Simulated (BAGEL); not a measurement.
# AlHOF (SMILES [O][AlH][F]) at 5 levels

We compute a comparison of 5 runs (UHF/STO-3G, ROHF/6-31G*, ROHF/def2-TZVPP, UHF/def2-TZVPP, FCI/STO-3G) of AlHOF. 

The results are computed with BAGEL 1.2.2.

## Step 1: The structure to begin with

AlHOF: 4 atoms, total charge 0, spin state doublet. As SMILES, `[O][AlH][F]`. The Al2–F3 distance was set to 2.461 Å, away from the relaxed value.

Bond lengths: O1–Al2 1.731 Å, Al2–H4 1.564 Å. Angles: O1–Al2–H4 119.2°.

## Step 2: The energy at UHF/STO-3G (density fitting with qzvpp-jkfit) (run 1)

input.json

```json
{ "bagel": [

{
  "title": "molecule",
  "basis": "sto-3g",
  "df_basis": "qzvpp-jkfit",
  "angstrom": true,
  "geometry": [
    { "atom": "O", "xyz": [    0.454084,   -1.043399,    1.877034 ] },
    { "atom": "Al", "xyz": [    0.620584,    0.044301,    0.540634 ] },
    { "atom": "F", "xyz": [   -1.126500,   -0.010300,   -1.192200 ] },
    { "atom": "H", "xyz": [    1.854484,    1.003801,    0.487234 ] }
  ]
},
{
  "title": "uhf",
  "nopen": 1
},
{
  "title": "print",
  "file": "orbitals.molden",
  "orbitals": true
}

]}
```

Launch:

```bash
$ BAGEL_NUM_THREADS=1 BAGEL input.json > input.out
```

Standard output:

```text
* using 1 threads per process

  ===============================================================
  ===============================================================

  *** Geometry ***

  { "atom" : "O", "xyz" : [      0.858094,     -1.971738,      3.547080 ] },
  { "atom" : "Al", "xyz" : [      1.172734,      0.083717,      1.021650 ] },
  { "atom" : "F", "xyz" : [     -2.128776,     -0.019464,     -2.252931 ] },
  { "atom" : "H", "xyz" : [      3.504467,      1.896909,      0.920739 ] },

  Number of auxiliary basis functions:      300

  Since a DF basis is specified, we compute 2- and 3-index integrals:
    o Being stored without compression. Storage requirement is 0.001 GB

  Number of basis functions:       20
  Number of electrons      :       31

    * METHOD: MOLECULE                             0.06

  *** Open-shell HF ***

  === Nuclear Repulsion ===
    74.7413177682

      * DIIS with orbital gradients will be used.

  === UHF iteration (sto-3g) ===
      0       -411.04831524          0.06255953           0.01
      1       -411.23829970          0.04134927           0.01
      2       -411.29448398          0.01574504           0.01
[... 51 lines of this table left out ...]
     54       -411.31035284          0.00000001           0.01
    * SCF iteration converged.

    * S^2 (UHF) is 0.7591

    * Permanent dipole moment:
           (   -0.657406,    -0.258105,    -0.322392) a.u.

    * METHOD: UHF                                  0.42

    * METHOD: PRINT                                0.00

  ===============================================================
```

It took 1.7 s on 1 thread of Intel Xeon 6975P-C (Granite Rapids), shared host; peak memory 0.079 GiB.

## Step 3: A single-point energy at ROHF/6-31G(d) (density fitting with qzvpp-jkfit, spherical functions) (run 2)

hf.json

```json
{ "bagel" : [

{
  "title" : "molecule",
  "basis" : "6-31gs.json",
  "df_basis" : "qzvpp-jkfit",
  "angstrom" : true,
  "geometry" : [
    { "atom" : "O", "xyz" : [    0.454084,   -1.043399,    1.877034 ] },
    { "atom" : "Al", "xyz" : [    0.620584,    0.044301,    0.540634 ] },
    { "atom" : "F", "xyz" : [   -1.126500,   -0.010300,   -1.192200 ] },
    { "atom" : "H", "xyz" : [    1.854484,    1.003801,    0.487234 ] }
  ]
},
{
  "title" : "rohf",
  "nopen" : 1
},
{
  "title" : "print",
  "file" : "orbitals.molden",
  "orbitals" : true
}

]}
```

The basis set 6-31G* is read from a file made from the Basis Set Exchange's data (not shown).

Launch:

```bash
$ BAGEL_NUM_THREADS=1 BAGEL hf.json > hf.out
```

Standard output:

```text
* using 1 threads per process

  ===============================================================
  ===============================================================

  *** Geometry ***

  { "atom" : "O", "xyz" : [      0.858094,     -1.971738,      3.547080 ] },
  { "atom" : "Al", "xyz" : [      1.172734,      0.083717,      1.021650 ] },
  { "atom" : "F", "xyz" : [     -2.128776,     -0.019464,     -2.252931 ] },
  { "atom" : "H", "xyz" : [      3.504467,      1.896909,      0.920739 ] },

  Number of auxiliary basis functions:      300

  Since a DF basis is specified, we compute 2- and 3-index integrals:
    o Being stored without compression. Storage requirement is 0.006 GB

  Number of basis functions:       48
  Number of electrons      :       31

    * METHOD: MOLECULE                             0.07

  *** Open-shell HF ***

  === Nuclear Repulsion ===
    74.7413177682

      * DIIS with orbital gradients will be used.

  === ROHF iteration (6-31gs.json) ===
      0       -416.00138673          0.09319095           0.03
      1       -415.65571962          0.14022592           0.02
      2       -415.49815188          0.13282036           0.02
[... 29 lines of this table left out ...]
     32       -416.70598542          0.00000001           0.02
    * SCF iteration converged.

    * S^2 (ROHF) is 0.7500

    * Permanent dipole moment:
           (   -1.482867,    -0.462030,    -0.894029) a.u.

    * METHOD: ROHF                                 0.87

    * METHOD: PRINT                                0.00

  ===============================================================
```

Wall time 2 s (1 thread of Intel Xeon 6975P-C (Granite Rapids), shared host); peak memory 0.079 GiB.

Run 3 isn't shown in full; the table further down has it.

## Step 4: A single-point energy at UHF/def2-TZVPP (density fitting with qzvpp-jkfit) (run 4)

input.json

```json
{ "bagel" : [

{
  "title" : "molecule",
  "basis" : "tzvpp",
  "df_basis" : "qzvpp-jkfit",
  "angstrom" : true,
  "geometry" : [
    { "atom" : "O", "xyz" : [    0.454084,   -1.043399,    1.877034 ] },
    { "atom" : "Al", "xyz" : [    0.620584,    0.044301,    0.540634 ] },
    { "atom" : "F", "xyz" : [   -1.126500,   -0.010300,   -1.192200 ] },
    { "atom" : "H", "xyz" : [    1.854484,    1.003801,    0.487234 ] }
  ]
},
{ "title" : "uhf", "nopen" : 1 },
{ "title" : "print", "file" : "orbitals.molden", "orbitals" : true }

]}
```

Launch:

```bash
$ BAGEL_NUM_THREADS=1 BAGEL input.json > input.out
```

Standard output:

```text
* using 1 threads per process

  ===============================================================
  ===============================================================

  *** Geometry ***

  { "atom" : "O", "xyz" : [      0.858094,     -1.971738,      3.547080 ] },
  { "atom" : "Al", "xyz" : [      1.172734,      0.083717,      1.021650 ] },
  { "atom" : "F", "xyz" : [     -2.128776,     -0.019464,     -2.252931 ] },
  { "atom" : "H", "xyz" : [      3.504467,      1.896909,      0.920739 ] },

  Number of auxiliary basis functions:      300

  Since a DF basis is specified, we compute 2- and 3-index integrals:
    o Being stored without compression. Storage requirement is 0.033 GB

  Number of basis functions:      118
  Number of electrons      :       31

    * METHOD: MOLECULE                             0.09

  *** Open-shell HF ***

  === Nuclear Repulsion ===
    74.7413177682

      * DIIS with orbital gradients will be used.

  === UHF iteration (tzvpp) ===
      0       -416.02269138          0.06175249           0.08
      1       -415.15580170          0.10509480           0.08
      2       -415.00362710          0.10094603           0.07
[... 40 lines of this table left out ...]
     43       -416.82918129          0.00000001           0.07
    * SCF iteration converged.

    * S^2 (UHF) is 0.7585

    * Permanent dipole moment:
           (   -1.618261,    -0.443519,    -1.059870) a.u.

    * METHOD: UHF                                  3.48

    * METHOD: PRINT                                0.02

  ===============================================================
```

Run time: 4.8 s. Hardware: 1 thread of Intel Xeon 6975P-C (Granite Rapids), shared host; peak memory 0.1 GiB.

## Step 5: A single-point energy at FCI/STO-3G (density fitting with qzvpp-jkfit) (run 5)

input.json

```json
{ "bagel": [

{
  "title": "molecule",
  "basis": "sto-3g",
  "df_basis": "qzvpp-jkfit",
  "angstrom": true,
  "geometry": [
    { "atom": "O", "xyz": [       0.454084,      -1.043399,       1.877034 ] },
    { "atom": "Al", "xyz": [       0.620584,       0.044301,       0.540634 ] },
    { "atom": "F", "xyz": [      -1.126500,      -0.010300,      -1.192200 ] },
    { "atom": "H", "xyz": [       1.854484,       1.003801,       0.487234 ] }
  ]
},

{ "title": "hf", "charge": 1 },

{ "title": "fci", "nstate": 1, "ncore": 7, "nspin": 1 }

]}
```

Launch:

```bash
$ BAGEL_NUM_THREADS=1 BAGEL input.json > input.out
```

Standard output:

```text
* using 1 threads per process

  ===============================================================
  ===============================================================

  *** Geometry ***

  { "atom" : "O", "xyz" : [      0.858094,     -1.971738,      3.547080 ] },
  { "atom" : "Al", "xyz" : [      1.172734,      0.083717,      1.021650 ] },
  { "atom" : "F", "xyz" : [     -2.128776,     -0.019464,     -2.252931 ] },
  { "atom" : "H", "xyz" : [      3.504467,      1.896909,      0.920739 ] },

[... 23 lines left out ...]
    * SCF iteration converged.
[... 1 line left out ...]
    * Permanent dipole moment:
[... 181 lines left out ...]
     * ci vector, state   0, <S^2> = 0.7500
[... 25 lines left out ...]
    * METHOD: FCI                                201.48

  ===============================================================
```

Wall time 3.4 min (1 thread of Intel Xeon 6975P-C (Granite Rapids), shared host); peak memory 1.6 GiB.

## Step 6: The series

| run | level | start charge | start multiplicity | number of roots | energy (Eh) | dipole moment (D) | ⟨S²⟩ | wall time |
| --- | --- | --- | --- | --- | --- | --- | --- | --- |
| 1 | UHF/STO-3G (density fitting with qzvpp-jkfit) | – | – | – | -411.310353 | 1.97 | 0.759 | 1.7 s |
| 2 | ROHF/6-31G* (density fitting with qzvpp-jkfit, spherical functions) | – | – | – | -416.705985 | 4.56 | 0.750 | 2 s |
| 3 | ROHF/def2-TZVPP (density fitting with qzvpp-jkfit) | – | – | – | -416.824516 | 5.05 | 0.750 | 4.5 s |
| 4 | UHF/def2-TZVPP (density fitting with qzvpp-jkfit) | – | – | – | -416.829181 | 5.04 | 0.758 | 4.8 s |
| 5 | FCI/STO-3G (density fitting with qzvpp-jkfit) | 1 | 1 | 1 | -411.462240 | – | – | 3.4 min |

## Step 7: Outcome

| quantity | value |
| --- | --- |
| run 5: total energy | -411.46224 Eh |

In words: Against full CI in this basis: UHF +151.9 mEh. Among the runs that give it from their own density at one geometry, the dipole moment runs from 1.97 D (UHF/STO-3G) to 5.05 D (ROHF/def2-TZVPP). The two ends differ in method and basis. In runs 1, 5 the basis is minimal, so dipoles, gaps and forces are rough. All runs together took 3.6 min, the longest 3.4 min.
